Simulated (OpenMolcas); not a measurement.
# BH2 (boron dihydride) at 4 levels

Aim: a comparison of 4 runs (UHF/6-31G**, U-r2SCAN/6-31G**, UB3LYP/6-31G**, UM06-2X/6-31G**) of BH2 (boron dihydride). 

The calculation is run with OpenMolcas 26.06.

1 further run of the same task is left out (set aside as unsound or not needed).

## (1) Starting point

BH2: 3 atoms, total charge 0, spin state doublet. SMILES: `[BH2]`. The B1–H3 distance was set to 1.739 Å, away from the relaxed value. At this shape a bond of the SMILES string is far longer than usual.

Bond lengths: B1–H2 1.159 Å. A long bond or contact: B1–H3 1.739 Å.

## (2) The energy at UHF/6-31G(d,p) (spherical functions) (run 1)

The input, test.input:

```
&GATEWAY
 BASLIB=$CurrDir
 COORD
 3
 bohr
 B      1.25803226     0.30278326     0.73282823
 H      1.29049775     2.47889738     0.98291459
 H     -1.02585672    -1.54785577    -0.73629399
 BASIS=6-31Gss
 GROUP=NoSym

&SEWARD

&SCF
 UHF
 SPIN=2
 THRESHOLDS=1e-10 1e-07 1e-07 1e-05
 PRORBITALS=1 1
```

The basis set 6-31G** is read from a file made from the Basis Set Exchange's data (not shown).

Started as:

```bash
$ export MOLCAS_MEM=1860
$ pymolcas test.input > test.log
```

Output:

```text
--- Start Module: gateway ---
[...]
--- Stop Module: gateway /rc=_RC_ALL_IS_WELL_ ---
--- Start Module: seward ---
[...]
      Basis functions           24
--- Stop Module: seward /rc=_RC_ALL_IS_WELL_ ---
--- Start Module: scf ---
[...]
       Convergence after  15 Iterations
[...]
::    Total SCF energy                                -25.6833631093
[...]
      Total spin, S                                     0.5029459345
[...]
      Total electronic charge=    7.000000
      Total            charge=   -0.000000
[...]
      Dipole Moment (debye):
      Origin of the operator (angstrom)=    0.5735    0.1736    0.3379
                   X=  4.1979E-01               Y=  8.3237E-01               Z=  3.2251E-01           Total=  9.8644E-01
      Quadrupole Moment (debye*angstrom):
[...]
--- Stop Module: scf /rc=_RC_ALL_IS_WELL_ ---
[...]
```

Wall time 1.8 s (1 thread of Arm Neoverse V1, shared host); peak memory 0.37 GiB.

## (3) A single-point energy at U-r2SCAN/6-31G(d,p) (spherical functions) (run 2)

The input, test.input:

```
&GATEWAY
BasLib = $CurrDir
Coord
3
bohr
B      1.25803226     0.30278326     0.73282823
H      1.29049775     2.47889738     0.98291459
H     -1.02585672    -1.54785577    -0.73629399
Basis = 6-31Gss
Group = NoSym
&SEWARD
GridInput
Grid=UltraFine
End of Grid
&SCF
UHF
Spin = 2
KSDFT = 2
1.0 MGGA_X_R2SCAN
1.0 MGGA_C_R2SCAN
Thresholds = 1e-10 1e-07 1e-07 1e-05
PrOrbitals = 1 1
```

The basis set 6-31G** is read from a file made from the Basis Set Exchange's data (not shown).

Started as:

```bash
$ export MOLCAS_MEM=1860
$ pymolcas test.input > test.log
```

Output:

```text
--- Start Module: gateway ---
[...]
--- Stop Module: gateway /rc=_RC_ALL_IS_WELL_ ---
--- Start Module: seward ---
[...]
      Basis functions           24
--- Stop Module: seward /rc=_RC_ALL_IS_WELL_ ---
--- Start Module: scf ---
[...]
       Convergence after  13 Iterations
[...]
::    Total KS-DFT energy                             -25.8464273322
[...]
      Total spin, S                                     0.5007720113
[...]
      Total electronic charge=    7.000000
      Total            charge=   -0.000000
[...]
      Dipole Moment (debye):
      Origin of the operator (angstrom)=    0.5735    0.1736    0.3379
                   X=  2.5522E-01               Y=  7.6742E-01               Z=  2.2394E-01           Total=  8.3918E-01
      Quadrupole Moment (debye*angstrom):
[...]
--- Stop Module: scf /rc=_RC_ALL_IS_WELL_ ---
[...]
```

Wall time 6.9 s (1 thread of Arm Neoverse V1, shared host); peak memory 0.37 GiB.

Run 3 isn't shown in full; the table further down has it.

## (4) A single-point energy at UM06-2X/6-31G(d,p) (spherical functions) (run 4)

The input, test.inp:

```
>>> EXPORT MOLCAS_PRINT=2

&GATEWAY
  BasLib=$CurrDir
  Coord
  3
  bohr
  B      1.25803226     0.30278326     0.73282823
  H      1.29049775     2.47889738     0.98291459
  H     -1.02585672    -1.54785577    -0.73629399
  Basis=6-31Gss
  Group=NoSym

&SEWARD
  GridInput
  Grid=UltraFine
  End of Grid

&SCF
  UHF
  Spin=2
  KSDFT=M062X
  Thresholds=1e-10 1e-07 1e-07 1e-05
  PrOrbitals=1 1
```

The basis set 6-31G** is read from a file made from the Basis Set Exchange's data (not shown).

Started as:

```bash
$ export MOLCAS_MEM=1860
$ pymolcas test.inp > test.log
```

Output:

```text
--- Start Module: gateway ---
[...]
--- Stop Module: gateway /rc=_RC_ALL_IS_WELL_ ---
--- Start Module: seward ---
[...]
      Basis functions           24
--- Stop Module: seward /rc=_RC_ALL_IS_WELL_ ---
--- Start Module: scf ---
[...]
       Convergence after  13 Iterations
[...]
::    Total KS-DFT energy                             -25.8483006807
[...]
      Total spin, S                                     0.5007968918
[...]
      Total electronic charge=    7.000000
      Total            charge=   -0.000000
[...]
      Dipole Moment (debye):
      Origin of the operator (angstrom)=    0.5735    0.1736    0.3379
                   X=  2.4734E-01               Y=  7.5963E-01               Z=  2.1872E-01           Total=  8.2828E-01
      Quadrupole Moment (debye*angstrom):
[...]
--- Stop Module: scf /rc=_RC_ALL_IS_WELL_ ---
[...]
```

It took 6.9 s on 1 thread of Arm Neoverse V1, shared host; peak memory 0.37 GiB.

## (5) All runs side by side

```csv
run,level,integration grid,energy (Eh),dipole moment (D),HOMO energy (eV),LUMO energy (eV),wall time
1,UHF/6-31G** (spherical functions),–,-25.683363,0.99,-9.56,1.74,1.8 s
2,U-r2SCAN/6-31G** (spherical functions),UltraFine,-25.846427,0.84,-5.42,-3.01,6.9 s
3,UB3LYP/6-31G** (spherical functions),UltraFine,-25.875323,0.85,-5.95,-2.33,5.7 s
4,UM06-2X/6-31G** (spherical functions),UltraFine,-25.848301,0.83,-7.12,-1.11,6.9 s
```

## (6) Results

| quantity | value |
| --- | --- |
| run 4: total energy | -25.84830 Eh |
| run 4: dipole moment | 0.83 D |
| run 4: HOMO energy (highest over α and β) | -7.12 eV |
| run 4: LUMO energy (lowest over α and β) | -1.11 eV |
| run 4: ⟨S²⟩ | 0.752 |

What this shows: The dipole moment (its size) runs from 0.83 D (UM06-2X/6-31G**) to 0.99 D (UHF/6-31G**). Totals of different functionals can't be ranked against each other. All runs together took 21 s, the longest 6.9 s.
